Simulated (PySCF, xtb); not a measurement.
CHF₃, SMILES FC(F)F.

GFN2-xTB (xtb 6.7.1) at its own geometry gives an orbital gap of 16.04 eV and a dipole moment of 2.13 D.

Geometry optimised at PBE0-D3(BJ)/def2-TZVP.

Question: What does PySCF with CAM-B3LYP/def2-TZVPD give? (The exact figures need the calculation; the answer reports its results.)

Answer: gap 13.90 eV (levels -13.00 and 0.90 eV), dipole 1.64 D.
